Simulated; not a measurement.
# One shape, several levels: doublet C2H3Cl2F+

Aim: a comparison of 6 runs (UHF/STO-3G, UB3LYP/6-31G*, UPBE0/6-31G*, UCCSD/6-31G*, UCCSD(T)/6-31G*) of doublet C2H3Cl2F+. 

The calculation is run with an electronic-structure code.

69 further runs of the same task are left out: 1 that didn't finish, 68 set aside as unsound or not needed.

### Step 1. The system as given

C2H3Cl2F+ has 8 atoms, charge +1, and is taken as a doublet. SMILES of the parent species: `CC(F)(Cl)Cl`. Geometry: relaxed at PBE0-D4/def2-TZVP. That shape belongs to the parent species and isn't relaxed for this state.

Bond lengths: C1–C2 1.502 Å, C2–F3 1.348 Å, C2–Cl4 1.776 Å, C2–Cl5 1.776 Å, C1–H6 1.091 Å, C1–H7 1.091 Å, C1–H8 1.088 Å. Some angles: C1–C2–F3 110.1°, C1–C2–Cl4 111.1°, C1–C2–Cl5 111.1°, F3–C2–Cl4 107.6°, F3–C2–Cl5 107.6°, Cl4–C2–Cl5 109.3°, C2–C1–H6 108.9°, C2–C1–H7 108.9°, C2–C1–H8 110.1°, H6–C1–H7 109.8°.

### Step 2. A single-point energy at UHF/STO-3G (run 1)

molecule.yaml reads:

```yaml
crystal:
  periodic: [false, false, false]
  atoms:
    - {symbol: C, position_ang: [-0.133500, -0.505900, 0.646300]}
    - {symbol: C, position_ang: [0.199400, 0.391300, -0.511300]}
    - {symbol: F, position_ang: [1.523600, 0.643200, -0.537400]}
    - {symbol: Cl, position_ang: [-0.232400, -0.372700, -2.055900]}
    - {symbol: Cl, position_ang: [-0.641100, 1.950200, -0.373000]}
    - {symbol: H, position_ang: [0.163400, -0.011800, 1.572000]}
    - {symbol: H, position_ang: [0.414900, -1.442000, 0.535900]}
    - {symbol: H, position_ang: [-1.202100, -0.709300, 0.667600]}
basis:
  gaussian:
    orbitals: STO-3G
total_charge: 1
magnetization:
  spin_polarized: true
  initial_magnetization: 1
hamiltonian:
  xc: hf
accuracy: high
output:
  orbitals: {seedname: orbitals}
```

The run is started by

```sh
$ dft run molecule.yaml --threads 1 --pin off --max-ram 3480MiB --events-out events.jsonl --progress --plain --runs-dir runs
```

What it wrote:

```text
Warning: RAYON_NUM_THREADS=1 ignored (pool sized by the plan → 1); use --threads N
Functional definition: HF
  name "HF"
  exchange = exact_x
  correlation = 0
739 factors; integrals over basis functions are off by at most 2.4e-8 eV
mean field evaluation 1: about -29472.4845 eV, gradient 3.0e1 eV
mean field evaluation 2: about -29472.7107 eV, gradient 3.0e1 eV
mean field evaluation 4: about -29479.3782 eV, gradient 1.8e0 eV
mean field evaluation 8: about -29479.5166 eV, gradient 3.1e-1 eV
mean field evaluation 16: about -29479.8815 eV, gradient 1.5e0 eV
mean field evaluation 32: about -29480.1279 eV, gradient 1.8e-1 eV
mean field evaluation 64: about -29479.6088 eV, gradient 1.9e0 eV
mean field evaluation 96: about -29480.1534 eV, gradient 6.5e-1 eV
mean field evaluation 128: about -29474.2645 eV, gradient 1.4e1 eV
mean field evaluation 160: about -29479.8839 eV, gradient 6.1e-1 eV
mean field evaluation 192: about -29478.7208 eV, gradient 2.2e0 eV
mean field evaluation 224: about -29479.5235 eV, gradient 2.5e-4 eV
mean field -29480.20772389 eV, -1083.3776514506 hartree, gradient 2.8e-8 eV, S^2 0.754712; 5 other end points of the search recorded, 0 dependent functions left out
reference -29480.20772389 eV, -1083.3776514506 hartree; 29, 28 occupied and 7, 8 virtual orbitals, 739 factors
Total energy: -29480.20772389 eV, -1083.3776514506 hartree
```

It took 2.1 s on 1 thread of Arm Neoverse V2, shared host; peak memory 0.12 GiB.

### Step 3. A single-point energy at UB3LYP/6-31G(d) (spherical functions) (run 2)

in.yaml reads:

```yaml
crystal:
  periodic: [false, false, false]
  atoms:
    - {symbol: C, position_ang: [-0.133500, -0.505900, 0.646300]}
    - {symbol: C, position_ang: [0.199400, 0.391300, -0.511300]}
    - {symbol: F, position_ang: [1.523600, 0.643200, -0.537400]}
    - {symbol: Cl, position_ang: [-0.232400, -0.372700, -2.055900]}
    - {symbol: Cl, position_ang: [-0.641100, 1.950200, -0.373000]}
    - {symbol: H, position_ang: [0.163400, -0.011800, 1.572000]}
    - {symbol: H, position_ang: [0.414900, -1.442000, 0.535900]}
    - {symbol: H, position_ang: [-1.202100, -0.709300, 0.667600]}
basis:
  gaussian:
    orbitals: 6-31G_st_-spherical.json
total_charge: 1
magnetization:
  spin_polarized: true
  initial_magnetization: 1
hamiltonian:
  xc: {name: B3LYP}
accuracy: high
output:
  orbitals: {seedname: orbitals}
```

The basis set 6-31G* is read from a file made from the Basis Set Exchange's data (not shown).

The run is started by

```sh
$ dft run in.yaml --threads 1 --pin off --max-ram 3480MiB --events-out events.jsonl --progress --plain --runs-dir runs
```

What it wrote:

```text
Warning: RAYON_NUM_THREADS=1 ignored (pool sized by the plan → 1); use --threads N
Functional definition: B3LYP
  name "B3LYP"
  parameter a0 = 0.2
  parameter ax = 0.72
  parameter ac = 0.81
  exchange = (1 - a0 - ax)*slater_x + ax*b88_x + a0*exact_x
  correlation = (1 - ac)*vwn_rpa_c + ac*lyp_c
1945 factors; integrals over basis functions are off by at most 3.9e-9 eV
mean field evaluation 1: about -29865.7250 eV, gradient 4.3e1 eV
mean field evaluation 2: about -29841.1418 eV, gradient 8.6e1 eV
mean field evaluation 4: about -29873.1052 eV, gradient 4.9e0 eV
mean field evaluation 8: about -29873.4385 eV, gradient 7.1e-1 eV
mean field evaluation 16: about -29873.4414 eV, gradient 6.7e-3 eV
mean field evaluation 32: about -29873.4414 eV, gradient 2.8e-6 eV
mean field evaluation 64: about -29873.4119 eV, gradient 2.1e0 eV
mean field -29873.44139503 eV, -1097.8287223215 hartree, gradient 7.2e-8 eV, S^2 0.753771; 6 other end points of the search recorded, 0 dependent functions left out
reference -29873.44142872 eV, -1097.8287235595 hartree; 29, 28 occupied and 55, 56 virtual orbitals, 1945 factors
Total energy: -29873.44142872 eV, -1097.8287235595 hartree
```

It took 32 s on 1 thread of Arm Neoverse V2, shared host; peak memory 0.45 GiB.

Runs 3 to 5 aren't shown in full; the table further down has their settings and results.

### Step 4. A single-point energy at UCCSD(T)/6-31G(d) (spherical functions) (run 6)

in.yaml: that of step 3 with these lines changed.

```diff
@@ -12,12 +12,7 @@
 basis:
-  gaussian:
-    orbitals: 6-31G_st_-spherical.json
+  gaussian: {orbitals: 6-31G_st_-spherical.json}
 total_charge: 1
-magnetization:
-  spin_polarized: true
-  initial_magnetization: 1
-hamiltonian:
-  xc: {name: B3LYP}
+magnetization: {spin_polarized: true, initial_magnetization: 1}
+correlation: {method: ccsd_t, frozen_orbitals: {C: 1, Cl: 5, F: 1, H: 0}}
 accuracy: high
-output:
-  orbitals: {seedname: orbitals}
+scf: {omitted_lower_state_checks: [cluster_reference, increment]}
```

The basis set 6-31G* is read from a file made from the Basis Set Exchange's data (not shown).

The run is started by

```sh
$ dft run in.yaml --threads 1 --pin off --max-ram 3480MiB --events-out events.jsonl --progress --plain --runs-dir runs
```

What it wrote:

```text
Warning: RAYON_NUM_THREADS=1 ignored (pool sized by the plan → 1); use --threads N
[... 14 lines left out ...]
13 core orbitals not correlated: weight in the atoms' cores, before any rotation towards them, 1.000 or more for the frozen orbitals, at most 0.000 for the correlated occupied ones
[... 60 lines left out ...]
Total energy: -29829.40275126 eV, -1096.2103320133 hartree
Checks for a lower state left out: cluster_reference, increment
```

Wall time 2.4 min (1 thread of Arm Neoverse V2, shared host); peak memory 0.82 GiB.

### Step 5. All runs side by side

```
run                                  level  Cartesian functions  frozen core orbitals   energy (Eh)  HOMO energy (eV)  LUMO energy (eV)   ⟨S²⟩  wall time
  1                             UHF/STO-3G                   no                     –  -1083.377651            -17.55             -9.15  0.755      2.1 s
  2    UB3LYP/6-31G* (spherical functions)                   no                     –  -1097.828724            -15.46            -13.72  0.754       32 s
  3     UPBE0/6-31G* (spherical functions)                   no                     –  -1097.313439            -15.69            -13.58  0.755       33 s
  4    UB3LYP/6-31G* (Cartesian functions)                  yes                     –  -1097.837928            -15.46            -13.72  0.754       33 s
  5     UCCSD/6-31G* (spherical functions)                   no                    13  -1096.186295                 –                 –  0.760      2 min
  6  UCCSD(T)/6-31G* (spherical functions)                   no                    13  -1096.210332                 –                 –  0.760    2.4 min
```

### Step 6. What came out

| quantity | value |
| --- | --- |
| run 6: total energy | -1096.21033 Eh |
| run 6: correlation energy (13 core orbitals frozen) | -745.0 mEh |
| run 6: (T) correction | -24.04 mEh |
| run 6: ⟨S²⟩ of the reference determinant | 0.760 |
| run 6: T1 diagnostic | 0.065 |

What this shows: Totals of different functionals can't be ranked against each other. In run 1 the basis is minimal, so the values are rough. All runs together took 6.1 min, the longest 2.4 min.
